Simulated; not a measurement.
Tetradymite Bi₂Te₃, treated with PBE (PAW).

Run with plane-wave cutoff 520 eV, 10×10×10 k mesh, Fermi–Dirac smearing 0.01 eV, scalar-relativistic PAW data made under PBE.

Response to compression and expansion:

Shape and atoms are relaxed at each volume.

```
V (Å³/atom)  P (GPa)  direct gap at Γ (eV)   c (Å)  a (Å)
-----------  -------  --------------------  ------  -----
35.151          0.77                 0.351  31.058  4.428
35.883          0.31                 0.428  31.531  4.440
36.616          0.01                 0.525  32.058  4.448
37.348         -0.16                 0.639  32.655  4.451
38.080         -0.22                 0.762  33.317  4.449
```

A straight line through the gaps at Γ against ln V gives a volume deformation potential dE_g(Γ)/d ln V of 5.2 eV: the gap at Γ narrows under compression.

Note: the cell comes from a level without a dispersion term, which matters for the spacing of layers, chains or molecules.

Spin–orbit coupling is not included. In Bi₂Te₃ it inverts the band edges at Γ, so the gaps above and their trend with volume hold for the scalar-relativistic bands only, not for the real material.
